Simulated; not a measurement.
Reactions of `NCOCN`.

Gas-phase electronic energies from the program, PBE0-D4/def2-TZVP geometries. CCSD(T)/CBS adds triple-zeta CCSD(T) − MP2 to the extrapolated MP2 energy (def2 sets, frozen cores). This one scheme is used for every species, atoms too. No spin–orbit coupling; open shells (•) take unrestricted orbitals. Spin–orbit coupling would lower the free atoms: a little for C, O. One conformer a species, not always the lowest.

Task: Order these by ΔE at CCSD(T)/CBS, lowest first. (Best estimate.)
A. `NCOCN` + H–F → `NCOCF` + NH₃
B. `NCOCN` + H₂O → `NCOCO` + NH₃
C. `NCOCN` + H₂ → `COCN` + NH₃
D. `NCOCN` → `COC(N)N`
E. `NCOCN` → `CNC(N)O`
F. `NCOCN` → 2 C• + 8 H• + 2 N• + O•

Result: C (-64.3 kJ/mol), E (-23.5 kJ/mol), D (-7.3 kJ/mol), A (+3.0 kJ/mol), B (+24.1 kJ/mol), F (+4791.5 kJ/mol).

Largest T1 diagnostic: 0.011, for `NCOCF`.

Wall times of runs on species here: PBE0-D4/def2-TZVP relaxation (10 runs), 0.15 to 25 s each. They ran on 2 to 4 threads of various AMD EPYC, Arm Neoverse and Intel Xeon processors (where recorded). Some shared hosts; development build.
